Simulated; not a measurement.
Reaction: BeH (SMILES [BeH], doublet) → BeH+ (parent SMILES [BeH], singlet) + e-
Each species at its own B3LYP-D3(BJ)/def2-TZVP minimum.

Total energies in hartree. Radicals and triplets start from unrestricted determinants; spin-orbit coupling is neglected. Correlated methods leave the cores frozen. No relativity. Full CI freezes restricted core orbitals, also for open shells. For partners of very few electrons the exact lower level stands in for a higher one.

```csv
species,HF/def2-TZVPP,CCSD(T)/def2-TZVPP,HF/def2-QZVPP,CCSD(T)/def2-QZVPP,FCI/def2-QZVPP
"1: BeH (SMILES [BeH], doublet)",-15.15132,-15.19318,-15.15333,-15.19765,-15.19787
"2: BeH+ (parent SMILES [BeH], singlet)",-14.85186,-14.88876,-14.85380,-14.89312,-14.89312
```

Problem. Work out the adiabatic ionisation energy (0 K, harmonic B3LYP-D3(BJ) zero-point energies) in eV: take Hartree-Fock from def2-QZVPP, extrapolate the CCSD(T) correlation energy as X^-3 (X = 3, 4), and add FCI - CCSD(T) in def2-QZVPP. The further terms named in the bracket sum to +0.00034 hartree. 1 hartree = 27.211 eV.

Solution. 
Species 1: correlation (64·(-0.04432) - 27·(-0.04186))/37 = -0.04612; step -0.00022; E1 = -15.15333 + (-0.04612) + (-0.00022) = -15.19967
Species 2: correlation (64·(-0.03932) - 27·(-0.03690))/37 = -0.04109; step +0.00000; E2 = -14.85380 + (-0.04109) + (+0.00000) = -14.89489
-1·E1 +1·E2 +0.00034 = 0.30512 hartree = 8.30 eV. Measured: 8.21 eV (CCCBDB table in ASE). The composite differs from it by +0.09 eV; core, relativistic and spin-orbit terms are not in it.
